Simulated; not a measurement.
in.yaml

```yaml
crystal:
  periodic: [false, false, false]
  atoms:
    - {symbol: N, position_ang: [-0.043426, -0.069497, 0.663614]}
    - {symbol: C, position_ang: [0.130898, 0.039569, -0.755355]}
    - {symbol: H, position_ang: [-0.296689, 0.755998, 1.221633]}
    - {symbol: H, position_ang: [-0.659648, -0.261748, -1.442575]}
basis:
  gaussian: {orbitals: cc-pVDZ}
magnetization: {spin_polarized: true, initial_magnetization: 3}
hamiltonian: {xc: {name: B2PLYP}}
correlation: {electrons: outside_noble_gas}
```

```sh
$ dft run in.yaml --threads 1 --pin off --events-out ev --progress --plain --max-ram 2393MiB
```

Question: Roughly how long does this take on 1 thread of Arm Neoverse V1, shared host, and how much host memory?

Answer: 0.99 s wall and 0.16 GiB.

```
359 factors; integrals over basis functions are off by at most 9.6e-4 eV
mean field evaluation 1: about -2547.3743 eV, gradient 1.2e1 eV
mean field evaluation 2: about -2547.3731 eV, gradient 1.2e1 eV
mean field evaluation 4: about -2548.2865 eV, gradient 1.6e0 eV
mean field evaluation 8: about -2548.3323 eV, gradient 1.7e-1 eV
mean field evaluation 16: about -2548.3366 eV, gradient 5.5e-4 eV
mean field -2548.33655686 eV, -93.6496411400 hartree, gradient 3.6e-6 eV, S^2 3.757685; 2 other end points of the search recorded, 0 dependent functions left out
2 core orbitals not correlated: weight in the atoms' cores, before any rotation towards them, 1.000 or more for the frozen orbitals, at most 0.000 for the correlated occupied ones
reference -2548.33665453 eV, -93.6496447292 hartree; 7, 4 occupied and 29, 32 virtual orbitals, 359 factors
second order -7.28066630 eV of doubles, -0.00000000 eV of singles
Total energy: -2550.30243443 eV, -93.7218858081 hartree
```
